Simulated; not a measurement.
**Nudged elastic band run: C$_{3}$H$_{6}$FN**

Input file:

```yaml
crystal:
  periodic: [false, false, false]
  atoms:
    - { symbol: C, position_ang: [-0.459763, 0.667418, 1.182307] }
    - { symbol: C, position_ang: [-0.323293, 0.513747, -0.345278] }
    - { symbol: C, position_ang: [0.531923, -0.647834, -0.728618] }
    - { symbol: "N", position_ang: [0.209889, -1.633231, -1.443599] }
    - { symbol: F, position_ang: [1.835116, -0.537311, -0.159257] }
    - { symbol: H, position_ang: [-1.069783, 1.544249, 1.42011] }
    - { symbol: H, position_ang: [0.522106, 0.79148, 1.647711] }
    - { symbol: H, position_ang: [-0.9409, -0.212254, 1.622728] }
    - { symbol: H, position_ang: [-1.298165, 0.370347, -0.816996] }
    - { symbol: H, position_ang: [0.122358, 1.425484, -0.764979] }
    - { symbol: H, position_ang: [0.935911, -2.339095, -1.59363] }
basis:
  gaussian: { orbitals: "6-31G" }
hamiltonian:
  xc: b3lyp
  dispersion: d4
neb:
  order_check: false
  images: 5
  f_tol: 0.05
  max_iterations: 60
  final_atoms:
    - { symbol: C, position_ang: [-0.55531046, 0.76923477, 1.15762814] }
    - { symbol: C, position_ang: [0.53409412, 0.71341403, 0.12233966] }
    - { symbol: C, position_ang: [0.66519401, -0.27688824, -0.76799703] }
    - { symbol: "N", position_ang: [-0.15726059, -1.34954122, -1.02570736] }
    - { symbol: F, position_ang: [1.77554864, -0.28956949, -1.62701147] }
    - { symbol: H, position_ang: [-1.37658428, 1.44438088, 0.87225141] }
    - { symbol: H, position_ang: [-0.16468735, 1.13268359, 2.11609586] }
    - { symbol: H, position_ang: [-0.99009972, -0.22208878, 1.33984438] }
    - { symbol: H, position_ang: [-1.13218932, -1.32458362, -0.78748935] }
    - { symbol: H, position_ang: [1.24691221, 1.52738314, 0.06682667] }
    - { symbol: H, position_ang: [0.21978174, -2.18142506, -1.44628193] }
  initial_path:
    images:
      - { positions_ang: [[-0.459763, 0.667418, 1.182307], [-0.323293, 0.513747, -0.345278], [0.531923, -0.647834, -0.728618], [0.209889, -1.633231, -1.443599], [1.835116, -0.537311, -0.159257], [-1.069783, 1.544249, 1.42011], [0.522106, 0.79148, 1.647711], [-0.9409, -0.212254, 1.622728], [-1.298165, 0.370347, -0.816996], [0.122358, 1.425484, -0.764979], [0.935911, -2.339095, -1.59363]] }
      - { positions_ang: [[-0.47306, 0.65794548, 1.18152167], [-0.32031959, 0.58289467, -0.33965989], [0.50432811, -0.58793945, -0.74030118], [0.1455759, -1.60547527, -1.36056358], [1.82859908, -0.50949983, -0.32824216], [-1.08246355, 1.5577383, 1.44327697], [0.4916883, 0.75068698, 1.67188815], [-0.98430966, -0.20494665, 1.56574141], [-1.06861781, 0.10666365, -0.85172879], [0.16728757, 1.49065446, -0.70158514], [0.85669064, -2.29572233, -1.51984847]] }
      - { positions_ang: [[-0.48635699, 0.64847296, 1.18073635], [-0.31734617, 0.65204235, -0.33404177], [0.47673322, -0.52804491, -0.75198436], [0.08126279, -1.57771954, -1.27752816], [1.82208217, -0.48168866, -0.49722731], [-1.0951441, 1.57122759, 1.46644394], [0.4612706, 0.70989396, 1.6960653], [-1.02771932, -0.19763929, 1.50875483], [-0.83907063, -0.15701971, -0.88646159], [0.21221715, 1.55582491, -0.63819128], [0.77747028, -2.25234966, -1.44606695]] }
      - { positions_ang: [[-0.49965399, 0.63900044, 1.17995102], [-0.31437276, 0.72119002, -0.32842366], [0.44913833, -0.46815036, -0.76366754], [0.01694969, -1.54996381, -1.19449273], [1.81556525, -0.45387749, -0.66621247], [-1.10782465, 1.58471689, 1.48961092], [0.4308529, 0.66910094, 1.72024245], [-1.07112898, -0.19033194, 1.45176824], [-0.60952344, -0.42070306, -0.92119438], [0.25714672, 1.62099537, -0.57479742], [0.69824993, -2.20897699, -1.37228542]] }
      - { positions_ang: [[-0.51820615, 0.68241188, 1.17251006], [-0.03155046, 0.71859802, -0.17816922], [0.52115689, -0.40439632, -0.7651107], [-0.0411204, -1.48315628, -1.13823094], [1.80222638, -0.39910815, -0.9864788], [-1.19741119, 1.53793822, 1.28382442], [0.23233948, 0.82362849, 1.85219359], [-1.04411923, -0.20091755, 1.41446029], [-0.7837454, -0.72199658, -0.87662604], [0.58706855, 1.58979129, -0.36092272], [0.53876053, -2.19979301, -1.39695092]] }
      - { positions_ang: [[-0.5367583, 0.72582333, 1.1650691], [0.25127183, 0.71600602, -0.02791478], [0.59317545, -0.34064228, -0.76655387], [-0.0991905, -1.41634875, -1.08196915], [1.78888751, -0.34433882, -1.30674514], [-1.28699774, 1.49115955, 1.07803791], [0.03382606, 0.97815604, 1.98414473], [-1.01710948, -0.21150317, 1.37715233], [-0.95796736, -1.0232901, -0.8320577], [0.91699038, 1.55858721, -0.14704802], [0.37927113, -2.19060904, -1.42161642]] }
      - { positions_ang: [[-0.55531046, 0.76923477, 1.15762814], [0.53409412, 0.71341403, 0.12233966], [0.66519401, -0.27688824, -0.76799703], [-0.15726059, -1.34954122, -1.02570736], [1.77554864, -0.28956949, -1.62701147], [-1.37658428, 1.44438088, 0.87225141], [-0.16468735, 1.13268359, 2.11609586], [-0.99009972, -0.22208878, 1.33984438], [-1.13218932, -1.32458362, -0.78748935], [1.24691221, 1.52738314, 0.06682667], [0.21978174, -2.18142506, -1.44628193]] }
```

Command:

```bash
$ dft run input.yaml --threads 1 --pin off --max-ram 2048MiB --backend cpu --events-out ev --progress --plain --runs-dir out
```

Output, in part (warnings, iteration lines, the closing report on the highest movable image, with atoms numbered from 0):

```
NEB end point (image 0): max|allowed force component| = 1.930e-2 eV/Å (the criterion of neb.relax_end_points is 1.000e-2)
NEB end point (image 6): max|allowed force component| = 1.814e-2 eV/Å (the criterion of neb.relax_end_points is 1.000e-2)
NEB iter   1: max|band force component| = 1.101e1 eV/Å  barrier→ = 6.6015 eV  barrier← = 6.2945 eV  Δτ_max = 0.1972 Å  (173 SCF iters)
NEB iter   2: max|band force component| = 6.460e0 eV/Å  barrier→ = 4.4485 eV  barrier← = 4.1415 eV  Δτ_max = 0.1946 Å  (150 SCF iters)
NEB iter   3: max|band force component| = 3.211e0 eV/Å  barrier→ = 3.2050 eV  barrier← = 2.8980 eV  Δτ_max = 0.1977 Å  (148 SCF iters)
NEB iter   4: max|band force component| = 1.435e0 eV/Å  barrier→ = 3.1611 eV  barrier← = 2.8541 eV  Δτ_max = 0.1966 Å  (142 SCF iters)
NEB iter   5: max|band force component| = 9.130e-1 eV/Å  barrier→ = 3.0640 eV  barrier← = 2.7570 eV  Δτ_max = 0.1967 Å  (131 SCF iters)
NEB iter   6: max|band force component| = 8.813e-1 eV/Å  barrier→ = 2.6743 eV  barrier← = 2.3673 eV  Δτ_max = 0.1469 Å  (137 SCF iters)
NEB iter   7: max|band force component| = 8.574e-1 eV/Å  barrier→ = 2.2625 eV  barrier← = 1.9555 eV  Δτ_max = 0.0301 Å  (132 SCF iters)
NEB iter   8: max|band force component| = 3.967e0 eV/Å  barrier→ = 2.2102 eV  barrier← = 1.9031 eV  CI = image 3  Δτ_max = 0.1999 Å  (127 SCF iters)
NEB iter   9: max|band force component| = 3.367e0 eV/Å  barrier→ = 2.7003 eV  barrier← = 2.3933 eV  CI = image 3  Δτ_max = 0.2000 Å  (133 SCF iters)
NEB iter  10: max|band force component| = 1.038e0 eV/Å  barrier→ = 3.3357 eV  barrier← = 3.0286 eV  CI = image 3  Δτ_max = 0.1906 Å  (135 SCF iters)
NEB iter  11: max|band force component| = 1.999e0 eV/Å  barrier→ = 3.5255 eV  barrier← = 3.2185 eV  CI = image 3  Δτ_max = 0.1030 Å  (134 SCF iters)
NEB iter  12: max|band force component| = 4.517e-1 eV/Å  barrier→ = 3.3476 eV  barrier← = 3.0406 eV  CI = image 3  Δτ_max = 0.0619 Å  (128 SCF iters)
NEB iter  13: max|band force component| = 3.421e-1 eV/Å  barrier→ = 3.3438 eV  barrier← = 3.0368 eV  CI = image 3  Δτ_max = 0.0419 Å  (126 SCF iters)
NEB iter  14: max|band force component| = 1.348e-1 eV/Å  barrier→ = 3.3374 eV  barrier← = 3.0304 eV  CI = image 3  Δτ_max = 0.0125 Å  (127 SCF iters)
NEB iter  15: max|band force component| = 4.825e-2 eV/Å  barrier→ = 3.3366 eV  barrier← = 3.0296 eV  CI = image 3  Δτ_max = 0.0000 Å  (251 SCF iters)
Total energy: -7410.59945945 eV, -272.3345070501 hartree
Atom 0 at    -0.515398     0.635232     1.193942 Å, force    -0.012344     0.014493     0.019785 eV/Å
Atom 1 at    -0.010137     0.710550    -0.254158 Å, force     0.018242    -0.024117    -0.032404 eV/Å
Atom 2 at     0.761110    -0.383002    -0.763303 Å, force     0.025682    -0.000972     0.004681 eV/Å
Atom 3 at    -0.028495    -1.356268    -1.175696 Å, force    -0.019237    -0.046093    -0.016642 eV/Å
Atom 4 at     2.127219    -0.458598    -0.951092 Å, force    -0.006591     0.006668     0.001428 eV/Å
Atom 5 at    -1.379483     1.296532     1.319962 Å, force     0.003881    -0.006145     0.000487 eV/Å
Atom 6 at     0.247043     0.946185     1.923822 Å, force     0.001535     0.002102     0.004776 eV/Å
Atom 7 at    -0.834247    -0.380409     1.458729 Å, force     0.001325    -0.002094    -0.005568 eV/Å
Atom 8 at    -0.900106    -0.441568    -0.912776 Å, force    -0.004766     0.028214     0.003606 eV/Å
Atom 9 at     0.331232     1.707023    -0.539279 Å, force    -0.012661    -0.015106     0.005735 eV/Å
Atom 10 at     0.266659    -2.332677    -1.279652 Å, force     0.004935     0.043050     0.014116 eV/Å
Dipole moment:    -0.065963    -0.262054     0.097664 e Å
```

It converged. Neighbouring images differ by up to 2.6 eV, so the band resolves the path poorly. A vibrational analysis at the climbing image gives one clearly imaginary mode, 2061i cm⁻¹: a first-order saddle point. The orbitals stay closed-shell, which can raise the energy where a bond breaks towards radicals; this wasn't checked here. Limits of this set-up: no polarisation functions.

Final band (atoms are numbered from 1 in the order of the input):

```json
{"image": "0", "path coordinate (Å)": "0.00", "energy (eV)": "0.00", "C2–H9 (Å)": "1.09", "N4–H9 (Å)": "2.58"}
{"image": "1", "path coordinate (Å)": "0.74", "energy (eV)": "0.04", "C2–H9 (Å)": "1.09", "N4–H9 (Å)": "2.56"}
{"image": "2", "path coordinate (Å)": "1.47", "energy (eV)": "0.75", "C2–H9 (Å)": "1.12", "N4–H9 (Å)": "2.00"}
{"image": "3", "path coordinate (Å)": "2.21", "energy (eV)": "3.34", "C2–H9 (Å)": "1.60", "N4–H9 (Å)": "1.29"}
{"image": "4", "path coordinate (Å)": "2.94", "energy (eV)": "1.33", "C2–H9 (Å)": "2.31", "N4–H9 (Å)": "1.01"}
{"image": "5", "path coordinate (Å)": "3.68", "energy (eV)": "0.46", "C2–H9 (Å)": "2.71", "N4–H9 (Å)": "1.00"}
{"image": "6", "path coordinate (Å)": "4.41", "energy (eV)": "0.31", "C2–H9 (Å)": "2.79", "N4–H9 (Å)": "1.00"}
```

Run time: 2.8 min on 1 thread of Arm Neoverse V2 (shared host), peak memory 0.13 GiB.
